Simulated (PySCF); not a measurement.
**quartet CH3O: levels of theory compared**

Wanted: a comparison of 6 runs (U-r2SCAN/def2-TZVPP, U-revPBE/def2-TZVPP, UB3LYP/def2-TZVPP, UBLYP/def2-TZVPP, UPBE/def2-TZVPP, UPBE0/def2-TZVPP) of quartet CH3O. Input form: a Python script.

The results are computed with PySCF 2.14.0.

4 further runs of the same task are left out: 4 set aside as unsound or not needed. Runs told in other sessions of the task aren't counted.

### Step 1. The structure to begin with

The species is CH3O (5 atoms), meant as a quartet with charge 0. SMILES of the parent species: `[CH2]O`. Geometry: relaxed at PBE0-D4/def2-TZVP. This is one conformer, not always the lowest. That shape belongs to the parent species and isn't relaxed for this state.

Bond lengths: C1–O2 1.357 Å, C1–H3 1.080 Å, C1–H4 1.084 Å, O2–H5 0.960 Å. Angles: C1–O2–H5 109.6°, O2–C1–H3 113.9°, O2–C1–H4 119.2°, H3–C1–H4 121.2°.

### Step 2. The energy at U-r2SCAN/def2-TZVPP (run 1)

Contents of input.xyz:

```xyz
5

C     -0.327200    -0.313600     0.020200
O      0.269400     0.900700     0.120200
H     -1.375200    -0.266500    -0.236200
H      0.274300    -1.179600    -0.230000
H      1.208500     0.785300     0.284400
```

Contents of run.py:

```python
from pyscf import gto, dft

mol = gto.M(
    atom='input.xyz',
    spin=3,
    max_memory=1860,
    charge=0,
    basis='def2-tzvpp',
    verbose=3,
)

myscf = dft.UKS(mol, xc='r2scan')
myscf.conv_tol = 1e-10
myscf.grids.level = 5
myscf.kernel()
if not myscf.converged:
    myscf = myscf.newton().run(myscf.mo_coeff, myscf.mo_occ)

energy = myscf.e_tot
print('E(%s) = %.9f' % ('R2SCAN', energy))
```

Launch:

```
OMP_NUM_THREADS=1 python run.py
```

The log of the run:

```text
WARN: HOMO 0.00377568590315036 >= LUMO -0.407168443090001

WARN: HOMO -0.0336493456569258 >= LUMO -0.271515147138214

WARN: HOMO -0.0416772422339307 >= LUMO -0.35282722793632

WARN: HOMO -0.0449150248998116 >= LUMO -0.362164905018574

WARN: HOMO -0.0459581623604279 >= LUMO -0.350986564143682

WARN: HOMO -0.0480934536884732 >= LUMO -0.350553037776404

WARN: HOMO -0.0470595509028691 >= LUMO -0.347737288111752

WARN: HOMO -0.0476737217746255 >= LUMO -0.347193949382408

WARN: HOMO -0.0482324571459571 >= LUMO -0.347016143475361

WARN: HOMO -0.0483403954997712 >= LUMO -0.347273756748439

WARN: HOMO -0.0483889332308109 >= LUMO -0.347304238855596

WARN: HOMO -0.0483587717189309 >= LUMO -0.347273256489153

WARN: HOMO -0.048369824010436 >= LUMO -0.347269860845184

WARN: HOMO -0.0483683596446909 >= LUMO -0.347277114186792

WARN: HOMO -0.0483683652018421 >= LUMO -0.347275373801352

WARN: HOMO -0.0483685594775629 >= LUMO -0.347275618816209

converged SCF energy = -114.738795034459  <S^2> = 3.7579586  2S+1 = 4.0039773
E(R2SCAN) = -114.738795034
```

It took 45 s on 1 thread of Intel Xeon Platinum 8259CL at 2.50GHz (Skylake/Cascade Lake), shared host; peak memory 0.58 GiB.

### Step 3. A single-point energy at U-revPBE/def2-TZVPP (run 2)

input.xyz: that of step 2 with these lines changed.

```diff
@@ -1,3 +1,3 @@
 5
-
+CH3O
 C     -0.327200    -0.313600     0.020200
```

Contents of run.py:

```python
from pyscf import gto, dft

system = gto.M(
    atom='input.xyz',
    spin=3,
    max_memory=1860,
    basis='def2-tzvpp',
    verbose=3,
)

ks = dft.UKS(system, xc='revpbe')
ks.grids.level = 5
ks.conv_tol = 1e-10
ks.kernel()
if not ks.converged:
    ks = ks.newton().run(ks.mo_coeff, ks.mo_occ)

e_tot = ks.e_tot
print('E = %.10f Eh' % e_tot)
```

Launch:

```
OMP_NUM_THREADS=1 python run.py
```

The log of the run:

```text
WARN: HOMO -0.0101558066057166 >= LUMO -0.393761619173297

WARN: HOMO -0.0407370040421284 >= LUMO -0.274995090652659

WARN: HOMO -0.0407587082430823 >= LUMO -0.36031887815556

WARN: HOMO -0.0405636405042706 >= LUMO -0.371420699941865

WARN: HOMO -0.0408634737705995 >= LUMO -0.362273186151473

WARN: HOMO -0.0423022785134322 >= LUMO -0.364644829532306

WARN: HOMO -0.0415091510531944 >= LUMO -0.363471180990302

WARN: HOMO -0.0416344854146331 >= LUMO -0.363323280230034

WARN: HOMO -0.041624673979971 >= LUMO -0.363347279035391

WARN: HOMO -0.0416680601737518 >= LUMO -0.363395396021122

WARN: HOMO -0.0416778976180439 >= LUMO -0.36340443119424

WARN: HOMO -0.0416731018884242 >= LUMO -0.363398429372896

WARN: HOMO -0.0416745958504237 >= LUMO -0.363398799745116

WARN: HOMO -0.0416743735523681 >= LUMO -0.363399061832617

converged SCF energy = -114.767539737408  <S^2> = 3.753815  2S+1 = 4.001907
E = -114.7675397374 Eh
```

Run time: 21 s. Hardware: 1 thread of Intel Xeon Platinum 8259CL at 2.50GHz (Skylake/Cascade Lake), shared host; peak memory 0.52 GiB.

Run 3 isn't shown in full; the table further down has it.

### Step 4. A single-point energy at UBLYP/def2-TZVPP (run 4)

Contents of input.py:

```python
from pyscf import gto, dft

mol = gto.M(
    atom=[
    ('C', (-0.327200, -0.313600, 0.020200)),
    ('O', (0.269400, 0.900700, 0.120200)),
    ('H', (-1.375200, -0.266500, -0.236200)),
    ('H', (0.274300, -1.179600, -0.230000)),
    ('H', (1.208500, 0.785300, 0.284400)),
],
    spin=3,
    basis='def2-tzvpp',
    charge=0,
    verbose=4,
    max_memory=1860,
)

mf = dft.UKS(mol)
mf.xc = 'blyp'
mf.conv_tol = 1e-10
mf.grids.level = 5
mf.kernel()
if not mf.converged:
    mf = mf.newton().run(mf.mo_coeff, mf.mo_occ)

etot = mf.e_tot
print('E(%s) = %.9f' % ('BLYP', etot))
```

Launch:

```
OMP_NUM_THREADS=1 python input.py
```

The log of the run:

```text
PySCF version 2.14.0

[... 56 lines left out ...]
[... the frontier-level lines of each cycle are left out ...]
[... 11 lines left out ...]
[... 11 lines left out ...]
[... 11 lines left out ...]
[... 11 lines left out ...]
[... 11 lines left out ...]
[... 1 line left out ...]
cycle= 11 E= -114.769121488176  delta_E= -5.16e-09  |g|= 2.9e-05  |ddm|= 0.00055


cycle= 12 E= -114.769121488543  delta_E= -3.67e-10  |g|= 5.08e-06  |ddm|= 0.000105


cycle= 13 E= -114.769121488554  delta_E= -1.15e-11  |g|= 2.66e-06  |ddm|= 5.22e-05


Extra cycle  E= -114.769121488554  delta_E= 4.83e-13  |g|= 3.09e-06  |ddm|= 2.63e-05
converged SCF energy = -114.769121488554  <S^2> = 3.7535033  2S+1 = 4.0017513
E(BLYP) = -114.769121489
```

Run time: 20 s. Hardware: 1 thread of Intel Xeon Platinum 8259CL at 2.50GHz (Skylake/Cascade Lake), shared host; peak memory 0.52 GiB.

Run 5 isn't shown in full; the table further down has it.

### Step 5. The energy at UPBE0/def2-TZVPP (run 6)

Contents of geometry.xyz:

```xyz
5

C     -0.327200    -0.313600     0.020200
O      0.269400     0.900700     0.120200
H     -1.375200    -0.266500    -0.236200
H      0.274300    -1.179600    -0.230000
H      1.208500     0.785300     0.284400
```

Contents of run.py:

```python
from pyscf import gto, dft

mol = gto.M(
    atom='geometry.xyz',
    basis='def2-tzvpp',
    max_memory=1860,
    spin=3,
    verbose=3,
)

mf = dft.UKS(mol)
mf.xc = 'pbe0'
mf.grids.level = 5
mf.conv_tol = 1e-10
mf.kernel()
if not mf.converged:
    mf = mf.newton().run(mf.mo_coeff, mf.mo_occ)

e_tot = mf.e_tot
print(f'total energy: {e_tot:.8f} hartree')
```

Launch:

```
OMP_NUM_THREADS=1 python run.py
```

The log of the run:

```text
WARN: HOMO 0.00867744803159809 >= LUMO -0.409283003207609

WARN: HOMO -0.0564260977365905 >= LUMO -0.288300143474348

WARN: HOMO -0.0673616444692087 >= LUMO -0.34288787742064

WARN: HOMO -0.0681889509303879 >= LUMO -0.324289625155529

WARN: HOMO -0.0700886506599545 >= LUMO -0.322633034762667

WARN: HOMO -0.0708054194387273 >= LUMO -0.31648512319973

WARN: HOMO -0.0718577175275854 >= LUMO -0.315573818127699

WARN: HOMO -0.0724585269049811 >= LUMO -0.313615355676781

WARN: HOMO -0.0744270201493435 >= LUMO -0.306508571890465

WARN: HOMO -0.0742031415649329 >= LUMO -0.310962645892499

WARN: HOMO -0.0753337335716324 >= LUMO -0.306240633140774

WARN: HOMO -0.0750498640543569 >= LUMO -0.309808581317977

WARN: HOMO -0.0751420052566125 >= LUMO -0.310272078599247

WARN: HOMO -0.0751553880900495 >= LUMO -0.310773051040911

WARN: HOMO -0.0751391640107819 >= LUMO -0.3109174790978

WARN: HOMO -0.0751356013040656 >= LUMO -0.31093491695643

WARN: HOMO -0.0751364929637077 >= LUMO -0.310942236544065

WARN: HOMO -0.0751359346612794 >= LUMO -0.310944661697636

WARN: HOMO -0.0751358611197581 >= LUMO -0.31094504956268

converged SCF energy = -114.666208532754  <S^2> = 3.7556639  2S+1 = 4.002831
total energy: -114.66620853 hartree
```

It took 29 s on 1 thread of Intel Xeon Platinum 8259CL at 2.50GHz (Skylake/Cascade Lake), shared host; peak memory 0.53 GiB.

### Step 6. The series

| run | level | energy (Eh) | dipole moment (D) | HOMO energy (eV) | ⟨S²⟩ | wall time |
| --- | --- | --- | --- | --- | --- | --- |
| 1 | U-r2SCAN/def2-TZVPP | -114.738795 | 3.81 | -1.32 | 3.758 | 45 s |
| 2 | U-revPBE/def2-TZVPP | -114.767540 | 3.74 | -1.13 | 3.754 | 21 s |
| 3 | UB3LYP/def2-TZVPP | -114.798893 | 3.63 | -1.79 | 3.755 | 28 s |
| 4 | UBLYP/def2-TZVPP | -114.769121 | 3.56 | -0.97 | 3.754 | 20 s |
| 5 | UPBE/def2-TZVPP | -114.665680 | 3.66 | -1.17 | 3.753 | 20 s |
| 6 | UPBE0/def2-TZVPP | -114.666209 | 3.69 | -2.04 | 3.756 | 29 s |

### Step 7. Outcome

| quantity | value |
| --- | --- |
| run 6: total energy | -114.66621 Eh |
| run 6: dipole moment | 3.69 D |
| run 6: HOMO energy (highest over α and β) | -2.04 eV |
| run 6: ⟨S²⟩ | 3.756 |

In words: The dipole moment (its size) runs from 3.56 D (UBLYP/def2-TZVPP) to 3.81 D (U-r2SCAN/def2-TZVPP). Totals of different functionals can't be ranked against each other. All runs together took 2.7 min, the longest 45 s.
